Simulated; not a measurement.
A set of cells, compared by their volume per atom.

Cell A: H8C5 (P-1), 26 atoms in the cell; this is a structure built by hand that this text hasn't matched to a measured one, k-point mesh 7×6×4 on the run's own vectors.
```
CELL_PARAMETERS angstrom
      5.22140     0.02179    -0.08864
      2.18033     5.22934    -0.07531
      0.96145     0.71827     8.07001
ATOMIC_POSITIONS crystal
  C  0.54337 0.10849 0.21588
  C  0.39915 0.29121 0.35506
  C  0.13178 0.24171 0.33538
  C  0.25063 0.28337 0.15675
  C  0.29930 0.51311 0.21645
  H  0.72239 0.13503 0.14571
  H  0.58095 0.90445 0.24637
  H  0.48644 0.29518 0.47090
  H  0.13834 0.04782 0.37476
  H  0.93312 0.39063 0.37472
  H  0.16398 0.27826 0.04090
  H  0.11243 0.68119 0.24755
  H  0.46065 0.56875 0.14633
  C  0.45663 0.89151 0.78412
  C  0.60085 0.70879 0.64494
  C  0.86822 0.75829 0.66462
  C  0.74937 0.71663 0.84325
  C  0.70070 0.48689 0.78355
  H  0.27761 0.86497 0.85429
  H  0.41905 0.09555 0.75363
  H  0.51356 0.70482 0.52910
  H  0.86166 0.95218 0.62524
  H  0.06688 0.60937 0.62528
  H  0.83602 0.72174 0.95910
  H  0.88757 0.31881 0.75245
  H  0.53935 0.43125 0.85367
```

Cell B: H8C5 (Pbcn), 52 atoms in the cell; this is a structure built by hand that this text hasn't matched to a measured one, k-point mesh 7×4×4 on the run's own vectors.
```yaml
crystal:
  lattice:
    - [5.93593, 0.00000, -0.00029]
    - [0.00000, 9.16235, 0.00000]
    - [-5.93698, 0.00000, 8.04178]
  atoms:
    - { symbol: C, position: [0.18831, 0.84946, 0.42912] }
    - { symbol: C, position: [0.05587, 0.69578, 0.40096] }
    - { symbol: C, position: [0.94624, 0.75000, 0.49998] }
    - { symbol: C, position: [0.25394, 0.80424, 0.59892] }
    - { symbol: C, position: [0.33001, 0.65057, 0.57072] }
    - { symbol: H, position: [0.36723, 0.85700, 0.42361] }
    - { symbol: H, position: [0.04156, 0.94056, 0.36418] }
    - { symbol: H, position: [0.93969, 0.63274, 0.28505] }
    - { symbol: H, position: [0.78279, 0.83416, 0.43987] }
    - { symbol: H, position: [0.90313, 0.66584, 0.56013] }
    - { symbol: H, position: [0.36970, 0.86728, 0.71483] }
    - { symbol: H, position: [0.31325, 0.55946, 0.63569] }
    - { symbol: H, position: [0.51989, 0.64304, 0.57616] }
    - { symbol: C, position: [0.81169, 0.15054, 0.57088] }
    - { symbol: C, position: [0.94413, 0.30422, 0.59904] }
    - { symbol: C, position: [0.05376, 0.25000, 0.50002] }
    - { symbol: C, position: [0.74606, 0.19576, 0.40108] }
    - { symbol: C, position: [0.66999, 0.34943, 0.42928] }
    - { symbol: H, position: [0.63277, 0.14300, 0.57639] }
    - { symbol: H, position: [0.95844, 0.05944, 0.63582] }
    - { symbol: H, position: [0.06031, 0.36726, 0.71495] }
    - { symbol: H, position: [0.21721, 0.16584, 0.56013] }
    - { symbol: H, position: [0.09687, 0.33416, 0.43987] }
    - { symbol: H, position: [0.63030, 0.13272, 0.28517] }
    - { symbol: H, position: [0.68675, 0.44054, 0.36431] }
    - { symbol: H, position: [0.48011, 0.35696, 0.42384] }
    - { symbol: C, position: [0.81169, 0.34946, 0.07088] }
    - { symbol: C, position: [0.94413, 0.19578, 0.09904] }
    - { symbol: C, position: [0.05376, 0.25000, 0.00002] }
    - { symbol: C, position: [0.74606, 0.30424, 0.90108] }
    - { symbol: C, position: [0.66999, 0.15057, 0.92928] }
    - { symbol: H, position: [0.63277, 0.35700, 0.07639] }
    - { symbol: H, position: [0.95844, 0.44056, 0.13582] }
    - { symbol: H, position: [0.06031, 0.13274, 0.21495] }
    - { symbol: H, position: [0.21721, 0.33416, 0.06013] }
    - { symbol: H, position: [0.09687, 0.16584, 0.93987] }
    - { symbol: H, position: [0.63030, 0.36728, 0.78517] }
    - { symbol: H, position: [0.68675, 0.05946, 0.86431] }
    - { symbol: H, position: [0.48011, 0.14304, 0.92384] }
    - { symbol: C, position: [0.18831, 0.65054, 0.92912] }
    - { symbol: C, position: [0.05587, 0.80422, 0.90096] }
    - { symbol: C, position: [0.94624, 0.75000, 0.99998] }
    - { symbol: C, position: [0.25394, 0.69576, 0.09892] }
    - { symbol: C, position: [0.33001, 0.84943, 0.07072] }
    - { symbol: H, position: [0.36723, 0.64300, 0.92361] }
    - { symbol: H, position: [0.04156, 0.55944, 0.86418] }
    - { symbol: H, position: [0.93969, 0.86726, 0.78505] }
    - { symbol: H, position: [0.78279, 0.66584, 0.93987] }
    - { symbol: H, position: [0.90313, 0.83416, 0.06013] }
    - { symbol: H, position: [0.36970, 0.63272, 0.21483] }
    - { symbol: H, position: [0.31325, 0.94054, 0.13569] }
    - { symbol: H, position: [0.51989, 0.85696, 0.07616] }
```

Cell C: H8C5 (P2₁2₁2₁), 52 atoms in the cell; this is a structure built by hand that this text hasn't matched to a measured one, k-point mesh 4×4×6 on the run's own vectors.
```
CELL_PARAMETERS angstrom
      9.51554     0.00000     0.00000
      0.00000     8.96225     0.00000
      0.00000     0.00000     5.15721
ATOMIC_POSITIONS crystal
  C  0.00401 0.73527 0.32041
  C  0.93553 0.82121 0.09084
  C  0.80233 0.83739 0.26340
  C  0.85191 0.67332 0.29726
  C  0.87463 0.66924 0.99881
  H  0.08931 0.65773 0.27196
  H  0.02813 0.80046 0.49503
  H  0.98433 0.90780 0.97041
  H  0.81168 0.90979 0.43428
  H  0.70190 0.85394 0.16264
  H  0.80293 0.58703 0.41775
  H  0.77997 0.67397 0.87759
  H  0.95059 0.58702 0.92582
  C  0.49599 0.26473 0.82041
  C  0.56447 0.17879 0.59084
  C  0.69767 0.16261 0.76340
  C  0.64809 0.32668 0.79726
  C  0.62537 0.33076 0.49881
  H  0.41069 0.34227 0.77196
  H  0.47187 0.19954 0.99503
  H  0.51567 0.09220 0.47041
  H  0.68832 0.09021 0.93428
  H  0.79810 0.14606 0.66264
  H  0.69707 0.41297 0.91775
  H  0.72003 0.32603 0.37759
  H  0.54941 0.41298 0.42582
  C  0.50401 0.76473 0.67959
  C  0.43553 0.67879 0.90916
  C  0.30233 0.66261 0.73660
  C  0.35191 0.82668 0.70274
  C  0.37463 0.83076 0.00119
  H  0.58931 0.84227 0.72804
  H  0.52813 0.69954 0.50497
  H  0.48433 0.59220 0.02959
  H  0.31168 0.59021 0.56572
  H  0.20190 0.64606 0.83736
  H  0.30293 0.91297 0.58225
  H  0.27997 0.82603 0.12241
  H  0.45059 0.91298 0.07418
  C  0.99599 0.23527 0.17959
  C  0.06447 0.32121 0.40916
  C  0.19767 0.33739 0.23660
  C  0.14809 0.17332 0.20274
  C  0.12537 0.16924 0.50119
  H  0.91069 0.15773 0.22804
  H  0.97187 0.30046 0.00497
  H  0.01567 0.40780 0.52959
  H  0.18832 0.40979 0.06572
  H  0.29810 0.35394 0.33736
  H  0.19707 0.08703 0.08225
  H  0.22003 0.17397 0.62241
  H  0.04941 0.08702 0.57418
```

Computed with an electronic-structure code (plane waves, PAW), the program's default PAW set. Each column's cells are at rest at that level. No structure search was made; lower ones may exist. Larger cells are relaxed from a start prepared with the learned potential CHGNet, on a coarser mesh till forces fall under 0.03 eV/Å, which some starts already meet. The meshes named are those of the closing points.

Values (Å³):

| cell | PBE+D3(BJ) | r2SCAN+D4 (own geometry) |
|---|---|---|
| A | 8.48 | 8.09 |
| B | 8.41 | 8.02 |
| C | 8.46 | 8.13 |

With PBE+D3(BJ) the value is lowest for B and highest for A. With r2SCAN+D4 (own geometry) the value is lowest for B and highest for C.

The program is a first-principles code.
